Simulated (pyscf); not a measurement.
Optimised with ωB97X-D3(BJ)/def2-SVP in PySCF.

Q: orthosilicic acid (HO–Si(OH)(OH)–OH) + trifluoromethyl (F–C•(F)–F) -> HO–Si(OH)(OH)–O–C(F)(F)–F + H atom (H•)
Surface: doublet. Broken: H–O. Formed: C–O. Give ΔE‡ and ΔE from ωB97M-D3(BJ)/def2-TZVP, relative to the separated reactants.

A: ΔE‡ = 2.20 eV, ΔE = +0.29 eV. Zero-point energy shifts the barrier by -0.17 eV. It is a substitution at O, with an imaginary mode of 1873i cm⁻¹. One saddle was located; it need not be the lowest between these sides. The angle at the attacked O is 151°.
